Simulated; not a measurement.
Input: A basis named .json is the Basis Set Exchange file of that set.

Input:
```yaml
crystal:
  periodic: [false, false, false]
  atoms:
    - {symbol: C, position_ang: [-0.62771000, 0.13746760, -0.11720572]}
    - {symbol: C, position_ang: [0.57033210, -0.02366363, 0.31751486]}
    - {symbol: H, position_ang: [-1.11372761, -0.16846940, -1.06751401]}
    - {symbol: H, position_ang: [1.45799498, -0.51435441, -0.13434084]}
basis:
  gaussian:
    orbitals: cc-pVTZ
    fitting: {mean_field: def2-universal-jkfit, correlation: cc-pVTZ-RIFIT.json}
total_charge: -1
magnetization: {spin_polarized: true, initial_magnetization: 1}
correlation: {method: mp2, electrons: outside_noble_gas}
```

### Question
Predict the final energy.

### Answer
-77.07724 Eh (RI-MP2/cc-pVTZ). The basis has 88 functions.
